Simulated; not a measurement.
Reaction: CH2O2 (SMILES OC=O) + H+ → CH3O2+ (SMILES O=C[OH2+]) (another site lies 19 kcal/mol lower at wB97M-V/def2-TZVPD)
Each species at its own B3LYP-D3(BJ)/def2-TZVP minimum, one conformer.

Quantity: proton affinity (electronic), positive where energy is released, in kcal/mol. Open shells are spin-unrestricted; no spin-orbit coupling. CBS(X,Y): correlation extrapolated as X^-3, Hartree-Fock from the larger set (Q,5: extrapolated as (X+1)exp(-9√X)). A bracket is a step between two methods taken in the basis named. The functionals are non-relativistic, so their misses hold any scalar relativity. '+ core + X2C': CCSD(T) terms for core correlation (cc-pwCVTZ) and scalar relativity (cc-pVTZ-DK).

CCSD(T)/CBS(cc-pVQZ,cc-pV5Z) + [CCSDT(Q) - CCSD(T)]/cc-pVDZ + core + X2C gives 162.3 kcal/mol.

### Question
What does PBE/def2-TZVPD give here, and how do the other levels compare?

### Answer
PBE gives 161.4 kcal/mol, 0.9 kcal/mol below it. Differences of the others: r2SCAN/def2-TZVPD -0.6; wB97M-V/def2-TZVPD -2.7; CCSD(T)/CBS(cc-pVQZ,cc-pV5Z) + core + X2C -0.2 kcal/mol. Nearer than PBE: r2SCAN/def2-TZVPD, CCSD(T)/CBS(cc-pVQZ,cc-pV5Z) + core + X2C.
